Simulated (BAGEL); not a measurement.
**C3H4FS− (SMILES C/C=C(/F)[S-]) at HF/STO-3G (density fitting with qzvpp-jkfit)**

Aim: the vertical ionisation energy of C3H4FS− at HF/STO-3G (density fitting with qzvpp-jkfit), from 2 runs. 

Program for the calculation: BAGEL 1.2.2.

2 further runs of the same task are left out: 2 set aside as unsound or not needed.

### Step 1. The molecule

C3H4FS− has 9 atoms, charge -1, and is taken as a singlet. As SMILES, `C/C=C(/F)[S-]`. The shape is that of a GFN2-xTB optimisation.

Bond lengths: C1–C2 1.498 Å, C2–C3 1.342 Å, C3–F4 1.402 Å, C3–S5 1.684 Å, C1–H6 1.091 Å, C1–H7 1.093 Å, C1–H8 1.093 Å, C2–H9 1.082 Å. Some angles: C1–C2–C3 122.0°, C2–C3–F4 114.6°, C2–C3–S5 128.7°, F4–C3–S5 116.6°, C1–C2–H9 118.5°, C3–C2–H9 119.5°, C2–C1–H6 110.9°, C2–C1–H7 110.8°, C2–C1–H8 110.8°, H6–C1–H7 108.7°.

### Step 2. The energy at HF/STO-3G (density fitting with qzvpp-jkfit)

The input, job.json:

```json
{ "bagel": [

{
  "title": "molecule",
  "basis": "sto-3g",
  "df_basis": "qzvpp-jkfit",
  "angstrom": true,
  "geometry": [
    { "atom": "C", "xyz": [   -0.782350,   -0.836070,   -0.254870 ] },
    { "atom": "C", "xyz": [    0.246830,   -0.087470,    0.534620 ] },
    { "atom": "C", "xyz": [    0.823650,    1.032500,    0.070800 ] },
    { "atom": "F", "xyz": [    1.764370,    1.606980,    0.936420 ] },
    { "atom": "S", "xyz": [    0.565170,    1.822560,   -1.394050 ] },
    { "atom": "H", "xyz": [   -1.122580,   -1.718710,    0.287810 ] },
    { "atom": "H", "xyz": [   -0.377620,   -1.151570,   -1.219740 ] },
    { "atom": "H", "xyz": [   -1.645750,   -0.201140,   -0.469180 ] },
    { "atom": "H", "xyz": [    0.528290,   -0.467070,    1.508200 ] }
  ]
},
{
  "title": "hf",
  "charge": -1
},
{
  "title": "print",
  "file": "orbitals.molden",
  "orbitals": true
}

]}
```

Command:

```bash
BAGEL_NUM_THREADS=1 BAGEL job.json > job.out
```

The program printed:

```text
* using 1 threads per process

  ===============================================================
  ===============================================================

  *** Geometry ***

  { "atom" : "C", "xyz" : [     -1.478427,     -1.579943,     -0.481634 ] },
  { "atom" : "C", "xyz" : [      0.466441,     -0.165294,      1.010285 ] },
  { "atom" : "C", "xyz" : [      1.556473,      1.951142,      0.133793 ] },
  { "atom" : "F", "xyz" : [      3.334176,      3.036752,      1.769577 ] },
  { "atom" : "S", "xyz" : [      1.068017,      3.444139,     -2.634373 ] },
  { "atom" : "H", "xyz" : [     -2.121369,     -3.247891,      0.543882 ] },
  { "atom" : "H", "xyz" : [     -0.713598,     -2.176152,     -2.304975 ] },
  { "atom" : "H", "xyz" : [     -3.110017,     -0.380100,     -0.886622 ] },
  { "atom" : "H", "xyz" : [      0.998323,     -0.882634,      2.850085 ] },

  Number of auxiliary basis functions:      502

  Since a DF basis is specified, we compute 2- and 3-index integrals:
    o Being stored without compression. Storage requirement is 0.004 GB

  Number of basis functions:       33
  Number of electrons      :       47

    * METHOD: MOLECULE                             0.21

  *** RHF ***

  === Nuclear Repulsion ===
   207.3591636403

      * DIIS with orbital gradients will be used.

  === RHF iteration (sto-3g) ===
      0       -605.46024175          0.01574059           0.03
      1       -605.55283143          0.00624541           0.03
      2       -605.56612280          0.00140961           0.03
      3       -605.56730282          0.00032055           0.03
      4       -605.56735848          0.00010811           0.03
      5       -605.56736665          0.00002794           0.03
      6       -605.56736720          0.00000701           0.03
      7       -605.56736724          0.00000247           0.03
      8       -605.56736725          0.00000063           0.03
      9       -605.56736725          0.00000018           0.03
     10       -605.56736725          0.00000007           0.03
     11       -605.56736725          0.00000002           0.03
     12       -605.56736725          0.00000001           0.03
    * SCF iteration converged.

    * Permanent dipole moment:
           (    0.152338,     0.658379,    -0.591359) a.u.

    * METHOD: HF                                   0.44

    * METHOD: PRINT                                0.00

  ===============================================================
```

Run time: 0.79 s. Hardware: 1 thread of Arm Neoverse V1, shared host.

### Step 3. Doublet neutral C3H4FS

The input, input.json:

```json
{ "bagel": [

{
  "title": "molecule",
  "basis": "sto-3g",
  "df_basis": "qzvpp-jkfit",
  "angstrom": "true",
  "geometry": [
    { "atom": "C", "xyz": [   -0.782350,   -0.836070,   -0.254870 ] },
    { "atom": "C", "xyz": [    0.246830,   -0.087470,    0.534620 ] },
    { "atom": "C", "xyz": [    0.823650,    1.032500,    0.070800 ] },
    { "atom": "F", "xyz": [    1.764370,    1.606980,    0.936420 ] },
    { "atom": "S", "xyz": [    0.565170,    1.822560,   -1.394050 ] },
    { "atom": "H", "xyz": [   -1.122580,   -1.718710,    0.287810 ] },
    { "atom": "H", "xyz": [   -0.377620,   -1.151570,   -1.219740 ] },
    { "atom": "H", "xyz": [   -1.645750,   -0.201140,   -0.469180 ] },
    { "atom": "H", "xyz": [    0.528290,   -0.467070,    1.508200 ] }
  ]
},
{ "title": "uhf", "nopen": 1 },
{ "title": "print", "file": "orbitals.molden", "orbitals": "true" }

]}
```

Command:

```bash
BAGEL_NUM_THREADS=1 BAGEL input.json > input.out
```

The program printed:

```text
* using 1 threads per process

  ===============================================================
  ===============================================================

  *** Geometry ***

  { "atom" : "C", "xyz" : [     -1.478427,     -1.579943,     -0.481634 ] },
  { "atom" : "C", "xyz" : [      0.466441,     -0.165294,      1.010285 ] },
  { "atom" : "C", "xyz" : [      1.556473,      1.951142,      0.133793 ] },
  { "atom" : "F", "xyz" : [      3.334176,      3.036752,      1.769577 ] },
  { "atom" : "S", "xyz" : [      1.068017,      3.444139,     -2.634373 ] },
  { "atom" : "H", "xyz" : [     -2.121369,     -3.247891,      0.543882 ] },
  { "atom" : "H", "xyz" : [     -0.713598,     -2.176152,     -2.304975 ] },
  { "atom" : "H", "xyz" : [     -3.110017,     -0.380100,     -0.886622 ] },
  { "atom" : "H", "xyz" : [      0.998323,     -0.882634,      2.850085 ] },

  Number of auxiliary basis functions:      502

  Since a DF basis is specified, we compute 2- and 3-index integrals:
    o Being stored without compression. Storage requirement is 0.004 GB

  Number of basis functions:       33
  Number of electrons      :       47

    * METHOD: MOLECULE                             0.21

  *** Open-shell HF ***

  === Nuclear Repulsion ===
   207.3591636403

      * DIIS with orbital gradients will be used.

  === UHF iteration (sto-3g) ===
      0       -605.48325620          0.04150840           0.05
      1       -605.62986024          0.02418198           0.05
      2       -605.68347980          0.01178921           0.05
      3       -605.70388980          0.00243012           0.05
      4       -605.71375108          0.00146204           0.05
      5       -605.71797212          0.00052064           0.05
      6       -605.71870109          0.00015936           0.05
      7       -605.71881883          0.00009557           0.05
      8       -605.71891526          0.00005984           0.05
      9       -605.71897347          0.00001778           0.05
     10       -605.71898304          0.00000427           0.05
     11       -605.71898375          0.00000138           0.05
     12       -605.71898382          0.00000057           0.05
     13       -605.71898384          0.00000034           0.05
     14       -605.71898384          0.00000027           0.05
     15       -605.71898384          0.00000023           0.05
     16       -605.71898384          0.00000019           0.05
     17       -605.71898384          0.00000016           0.05
     18       -605.71898384          0.00000009           0.05
     19       -605.71898384          0.00000006           0.05
     20       -605.71898384          0.00000003           0.05
     21       -605.71898384          0.00000001           0.05
     22       -605.71898384          0.00000001           0.05
    * SCF iteration converged.

    * S^2 (UHF) is 1.0572

    * Permanent dipole moment:
           (    0.349506,     0.400735,     0.078569) a.u.

    * METHOD: UHF                                  1.26

    * METHOD: PRINT                                0.00

  ===============================================================
```

It took 1.6 s on 1 thread of Arm Neoverse V1, shared host.

### Step 4. Summary of results

At HF/STO-3G (density fitting with qzvpp-jkfit):

```
                                                              quantity          value
                                         singlet C3H4FS−: total energy  -605.56737 Eh
                                          singlet C3H4FS−: HOMO energy        2.77 eV
                                          singlet C3H4FS−: LUMO energy       15.83 eV
singlet C3H4FS−: HOMO–LUMO gap (to an unbound level, set by the basis)       13.07 eV
                                  doublet neutral C3H4FS: total energy  -605.71898 Eh
                                 doublet neutral C3H4FS: dipole moment         1.37 D
                                          doublet neutral C3H4FS: ⟨S²⟩          1.057
                   vertical detachment energy (to the doublet neutral)      -4.126 eV
```

In words: The species is unbound against losing an electron at this level, by 4.13 eV (−398 kJ/mol); missing correlation or diffuse functions can give that sign where the real anion is bound. In a minimal basis such a difference can be off by several eV, whatever the method. The HOMO (singlet C3H4FS−) lies at positive energy, 2.77 eV: the electron is unbound at this level or held by a compact basis; values depend on the basis. ⟨S²⟩ (doublet neutral C3H4FS) is 1.06 where a pure doublet has 0.75: the reference is spin-contaminated.
